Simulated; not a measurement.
1T (CdI2-type) HfTe2, treated with BLYP (plane waves, PAW).

The input as run:

Input:
```yaml
crystal:
  lattice:
    - [4.1497282595, 0.0, 0.0]
    - [-2.0748641297, 3.5937700915, 0.0]
    - [0.0, 0.0, 11.7250907144]
  atoms:
    - { symbol: Hf, position: [0.0, 0.0, 0.0] }
    - { symbol: Te, position: [0.3333333333, 0.6666666667, 0.1490715073] }
    - { symbol: Te, position: [0.6666666667, 0.3333333333, 0.8509284927] }
basis:
  ecutwfc: 520
  ecutrho_ratio: 4
  xc_grid: 2
kpoints:
  mp_grid: { grid: [18, 18, 8] }
hamiltonian:
  xc: blyp
  dispersion: none
  pseudopotentials: { kind: paw }
scf:
  occupations: { method: fermi_dirac, width: 0.05 }
output:
  forces: true
  stress: true
  eigenvalues: true
relax:
  f_tol: 0.004
  escape_saddle: false
  max_steps: 80
  cell: { stress_tol: 0.02, fix: [volume] }
```

The run printed, among other lines:

```
Relaxation: its limit of steps is 80 (relax.max_steps)
Crystal: 3 atoms, lattice volume = 174.858 Å³
Basis set: ecut = 520 eV, 4765 PW (Γ), exchange–correlation on 64×64×180 points (8 copies of the dense FFT grid, shifted against one another)
Bands: 35, of which v1, the nominal top of the filled ones, is band 29 counted from 1 (28 counted from 0)
Symmetry: 12 space group operations
Space group: P-3m1 (ITA 164), of the structure as read, at distance tolerance 5.6e-5 Å
k-points: 266 of 2592
Functional: x = b88, c = lyp
SCF iter   1: F=—  HF=-29742.136683 eV  |F-HF|=—  |Δ(HF+E_count)|=         —  Δρ=3.91e-3  dr2=8.00e-2
SCF iter   2: F=—  HF=-29742.125558 eV  |F-HF|=—  |Δ(HF+E_count)|=   1.11e-2  Δρ=2.30e-3  dr2=2.02e-2
  ...
SCF 1 converged in 9 iterations: F = -29742.121422 eV  dr2 = 4.11e-10
Crystal: 3 atoms, lattice volume = 174.858 Å³
Basis set: ecut = 520 eV, 4717 PW (Γ), exchange–correlation on 64×64×180 points (8 copies of the dense FFT grid, shifted against one another)
Initial density: handed on by an earlier stage of this run
  ...
Crystal: 3 atoms, lattice volume = 174.858 Å³
SCF 3 converged in 10 iterations: F = -29742.127272 eV  dr2 = 1.05e-12
Crystal: 3 atoms, lattice volume = 174.858 Å³
Basis set: ecut = 520 eV, 4719 PW (Γ), exchange–correlation on 64×64×180 points (8 copies of the dense FFT grid, shifted against one another)
SCF 4 converged in 6 iterations: F = -29742.127763 eV  dr2 = 2.83e-9
Crystal: 3 atoms, lattice volume = 174.858 Å³
Basis set: ecut = 520 eV, 4731 PW (Γ), exchange–correlation on 64×64×180 points (8 copies of the dense FFT grid, shifted against one another)
SCF 5 converged in 6 iterations: F = -29742.127937 eV  dr2 = 7.05e-9
Crystal: 3 atoms, lattice volume = 174.858 Å³
SCF 6 converged in 5 iterations: F = -29742.127940 eV  dr2 = 1.94e-10
Crystal: 3 atoms, lattice volume = 174.858 Å³
SCF iter  10: F=—  HF=-29742.127940 eV  |F-HF|=—  |Δ(HF+E_count)|=   1.04e-8  Δρ=6.75e-8  dr2=7.31e-11
SCF iter  11: F=-29742.127940 eV  HF=-29742.127940 eV  |F-HF|=3.64e-12  |Δ(HF+E_count)|=   1.38e-8  Δρ=1.34e-8  dr2=2.62e-13
SCF 7 converged in 11 iterations: F = -29742.127940 eV  dr2 = 2.62e-13
SCF converged after 11 iterations
Free energy (F): -29742.127940 eV
Internal energy: -29742.125803 eV  (E = F + TS)
E sigma→0 (E₀):  -29742.126871 eV
Fermi energy:    3.866466 eV
--- Stress (GPa, compression-positive) ---
        0.001869      -0.000000      -0.000000
       -0.000000       0.001869      -0.000000
       -0.000000      -0.000000       0.001036
  P = ⅓ Tr σ = 0.0016 GPa (0.016 kbar)
```

The PAW data were made under PBE.

Note: the cell comes from a level without a dispersion term, which matters for the spacing of layers, chains or molecules. Note: the relaxation could not lower the start's symmetry, so the cell can be a saddle point above a distorted one. Note: the layers stand much farther apart here than in real HfTe2, since BLYP without a dispersion term hardly binds them. The volume was held fixed, and the near-zero pressure reflects nearly separate layers, not the real crystal's equilibrium.
